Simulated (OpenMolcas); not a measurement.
# C2H4OS (SMILES CC(=O)S), step by step

Aim: a single-point energy (HF/ANO-L-MB), then the vertical excitations (CASSCF(2,2)/ANO-L-VDZP), then the excited states (CASPT2(2,2)/ANO-L-VDZP) of C2H4OS. 

Program for the calculation: OpenMolcas 26.06.

## (1) The molecule

C2H4OS has 8 atoms, charge 0, and is taken as a singlet. As SMILES, `CC(=O)S`. The coordinates come from a GFN2-xTB relaxation. This is one conformer, not always the lowest.

Bond lengths: C1–C2 1.494 Å, C2–O3 1.195 Å, C2–S4 1.791 Å, C1–H5 1.087 Å, C1–H6 1.088 Å, C1–H7 1.089 Å, S4–H8 1.330 Å. Angles: C1–C2–O3 127.4°, C1–C2–S4 111.9°, O3–C2–S4 120.7°, C2–C1–H5 109.9°, C2–C1–H6 109.7°, C2–C1–H7 109.5°, C2–S4–H8 95.3°, H5–C1–H6 110.0°, H5–C1–H7 109.8°, H6–C1–H7 107.9°.

## (2) A single-point energy at HF/ANO-L-MB (run 1)

The input, geom.xyz:

```xyz
8

C      0.009410     1.057320    -0.015950
C      0.318320    -0.398080    -0.149580
O      1.298360    -0.890920    -0.622820
S     -0.996150    -1.424000     0.504070
H      0.835690     1.648680    -0.402370
H     -0.165240     1.299780     1.030310
H     -0.899920     1.287530    -0.568790
H     -0.400470    -2.580320     0.225130
```

The input, step1.inp:

```
* C2H4OS Hartree-Fock

&GATEWAY
  COORD
  geom.xyz
  BASIS
  ANO-L-MB
  GROUP
  NoSym

&SEWARD

&SCF
  PRORBITALS
  0
```

Started as:

```
export MOLCAS_MEM=1860
pymolcas step1.inp > step1.log
```

Log, shortened:

```text
--- Start Module: gateway ---
[...]
--- Stop Module: gateway /rc=_RC_ALL_IS_WELL_ ---
--- Start Module: seward ---
[...]
      Basis functions           28
--- Stop Module: seward /rc=_RC_ALL_IS_WELL_ ---
[...]
--- Start Module: scf ---
[...]
       Convergence after  12 Iterations
[...]
::    Total SCF energy                               -550.1023702297
[...]
      Total spin, S                                     0.0000000000
[...]
      Total electronic charge=   40.000000
      Total            charge=   -0.000000
[...]
      Dipole Moment (debye):
      Origin of the operator (angstrom)=   -0.1024   -0.6605    0.0586
                   X= -9.7131E-01               Y=  6.9099E-01               Z=  4.5786E-01           Total=  1.2769E+00
      Quadrupole Moment (debye*angstrom):
[...]
--- Stop Module: scf /rc=_RC_ALL_IS_WELL_ ---
[...]
```

Wall time 2.1 s (1 thread of Arm Neoverse V2, shared host); peak memory 0.37 GiB.

## (3) The vertical excitations at CASSCF(2,2)/ANO-L-VDZP (RICD fitting, 3 states averaged) (run 2)

geom.xyz is that of step 2.

The input, step2.input:

```
>>> EXPORT MOLCAS_PRINT=2

&GATEWAY
 Coord=geom.xyz
 Basis=ANO-L-MB
 Group=NoSym

&SEWARD

&RASSCF
 FileOrb=$CurrDir/step1.ScfOrb
 Spin=1
 Nactel=2 0 0
 Inactive=19
 Ras2=2
 CIRoot=3 3 1
 OrbListing=Nothing
>>> COPY $Project.RunFile RUNFIL1
>>> COPY $Project.RasOrb INPORB

&GATEWAY
 Coord=geom.xyz
 Basis=ANO-L-VDZP
 Group=NoSym
 RICD

&SEWARD
>>> COPY $Project.RunFile RUNFIL2

&EXPBAS

&RASSCF
 FileOrb=$Project.ExpOrb
 Spin=1
 Nactel=2 0 0
 Inactive=19
 Ras2=2
 CIRoot=3 3 1
 OrbListing=Nothing
```

Started as:

```
export MOLCAS_MEM=1860
pymolcas step2.input > step2.log
```

Log, shortened:

```text
[...]
      Basis functions           28
[...]
      Number of active orbitals                  2
[...]
      Spin quantum number                      0.0
[...]
      Active orbitals                            2
[...]
      Number of CSFs                             3
[...]
      Number of root(s) required                 3
[...]
      Convergence after 30 iterations
[...]
      printout of CI-coefficients larger than  0.05 for root  1
      energy=    -550.091168
      conf/sym  11     Coeff  Weight
             1  20   0.91863 0.84389
             2  ud   0.39204 0.15370
[...]
      Natural orbitals and occupation numbers for root  1
      sym 1:   1.997993   0.002007
      Natural orbitals and occupation numbers for root  2
      sym 1:   1.000029   0.999971
      Natural orbitals and occupation numbers for root  3
      sym 1:   0.002007   1.997993
      ************************************************************************************************************************
      *                                                    Final results                                                     *
[...]
::    RASSCF root number  1 Total energy:   -550.09116755
::    RASSCF root number  2 Total energy:   -549.94266496
::    RASSCF root number  3 Total energy:   -549.65517392
[...]
      Basis functions           80
[...]
      Convergence after 16 iterations
[...]
      Natural orbitals and occupation numbers for root  1
      sym 1:   1.998981   0.001019
      Natural orbitals and occupation numbers for root  2
      sym 1:   0.999940   1.000060
      Natural orbitals and occupation numbers for root  3
      sym 1:   0.001019   1.998981
      ************************************************************************************************************************
      *                                                    Final results                                                     *
[...]
::    RASSCF root number  1 Total energy:   -550.50968288
::    RASSCF root number  2 Total energy:   -550.33085020
::    RASSCF root number  3 Total energy:   -550.04402306
[...]
      Total electronic charge=   40.000000
      Total            charge=   -0.000000
[...]
      Dipole Moment (debye):
      Origin of the operator (angstrom)=   -0.1024   -0.6605    0.0586
                   X=  2.2308E-01               Y= -3.7371E-01               Z= -1.0447E-01           Total=  4.4760E-01
      Quadrupole Moment (debye*angstrom):
[...]
```

Run time: 9 s. Hardware: 1 thread of Arm Neoverse V2, shared host; peak memory 0.37 GiB.

The roots found:

```
excited state  energy (eV)
            1        4.866
            2       12.671
```

## (4) The excited states at CASPT2(2,2)/ANO-L-VDZP (RICD fitting, ipea shift 0.25 Eh, pt2 variant MS, 3 states averaged) (run 3)

geom.xyz is that of step 3.

The input, step3.input:

```
&GATEWAY
 Coord=geom.xyz
 Basis=ANO-L-VDZP
 Group=NoSym
 RICD

&SEWARD

&RASSCF
 FileOrb=$CurrDir/step2.RasOrb
 Spin=1
 Nactel=2 0 0
 Inactive=19
 Ras2=2
 CIRoot=3 3 1
 OrbListing=Nothing

&CASPT2
 Multistate=all
 Imaginary=0.2

&RASSI
 NrOfJobIphs=1 all
 IphNames
 JOBMIX
 EJob
```

Started as:

```
export MOLCAS_MEM=1860
pymolcas step3.input > step3.log
```

Log, shortened:

```text
--- Start Module: gateway ---
[...]
--- Stop Module: gateway /rc=_RC_ALL_IS_WELL_ ---
[...]
      Basis functions           80
[...]
      Number of active orbitals                  2
[...]
      Spin quantum number                      0.0
[...]
      Active orbitals                            2
[...]
      Number of CSFs                             3
[...]
      Number of root(s) required                 3
[...]
      Convergence after  4 iterations
[...]
      printout of CI-coefficients larger than  0.05 for root  1
      energy=    -550.509683
      conf/sym  11     Coeff  Weight
             1  20   0.30433 0.09262
             2  ud  -0.67429 0.45467
             3  02   0.67284 0.45272
[...]
      Natural orbitals and occupation numbers for root  1
      sym 1:   0.001019   1.998981
      Natural orbitals and occupation numbers for root  2
      sym 1:   0.999941   1.000059
      Natural orbitals and occupation numbers for root  3
      sym 1:   1.998981   0.001019
      ************************************************************************************************************************
      *                                                    Final results                                                     *
[...]
::    RASSCF root number  1 Total energy:   -550.50968268
::    RASSCF root number  2 Total energy:   -550.33085025
[...]
      Total electronic charge=   40.000000
      Total            charge=   -0.000000
[...]
      Dipole Moment (debye):
      Origin of the operator (angstrom)=   -0.1024   -0.6605    0.0586
                   X=  2.2309E-01               Y= -3.7376E-01               Z= -1.0447E-01           Total=  4.4763E-01
      Quadrupole Moment (debye*angstrom):
[...]
--- Start Module: caspt2 ---
[...]
::    MS-CASPT2 Root  3     Total energy:   -550.65768865
[...]
--- Stop Module: caspt2 /rc=_RC_ALL_IS_WELL_ ---
[...]
--- Start Module: rassi ---
[...]
::    RASSI State    1     Total energy:    -551.11301039609384
::    RASSI State    2     Total energy:    -550.94728454115148
::    RASSI State    3     Total energy:    -550.65768864851179
[...]
  SPIN-FREE ENERGIES:
  (Shifted by EMIN (a.u.) =       -551.1130103961)
 SF State       Relative EMIN(au)   Rel lowest level(eV)    D:o, cm**(-1)
     1             0.0000000000        0.0000000000              0.0000
     2             0.1657258549        4.5096302498          36372.6209
     3             0.4553217476       12.3899359397          99931.5727
[...]
```

Run time: 6 s. Hardware: 1 thread of Arm Neoverse V2, shared host; peak memory 0.083 GiB.

The roots found:

| excited state | energy (eV) | strength |
| --- | --- | --- |
| 1 | 4.510 | 0.0003 |
| 2 | 12.390 | 0.0001 |

## (5) Results

| quantity | value |
| --- | --- |
| run 1, HF/ANO-L-MB: total energy | -550.10237 Eh |
| run 1, HF/ANO-L-MB: dipole moment | 1.28 D |
| run 1, HF/ANO-L-MB: HOMO energy | -11.95 eV |
| run 1, HF/ANO-L-MB: LUMO energy | 2.63 eV |
| run 1, HF/ANO-L-MB: HOMO–LUMO gap | 14.58 eV |
| run 2, CASSCF(2,2)/ANO-L-VDZP: energy of the lowest of 3 roots | -550.50968 Eh |
| run 2, CASSCF(2,2)/ANO-L-VDZP: dipole moment (CASSCF density) | 2.64 D |
| run 2, CASSCF(2,2)/ANO-L-VDZP: lowest excitation energy within this active space | 4.87 eV |
| run 3, CASPT2(2,2)/ANO-L-VDZP: energy of the lowest of 3 roots | -551.11301 Eh |
| run 3, CASPT2(2,2)/ANO-L-VDZP: dipole moment (CASSCF density) | 2.64 D |
| run 3, CASPT2(2,2)/ANO-L-VDZP: lowest excitation energy within this active space | 4.51 eV |

**Reading.** Mulliken charges (run 1, HF/ANO-L-MB) run from -0.73 on C1 to +0.26 on H5. The orbitals (run 2, CASSCF(2,2)/ANO-L-VDZP) are averaged over several states, so each root lies above its own optimum (it can stand above Hartree-Fock), and forces and dipoles share that bias. 
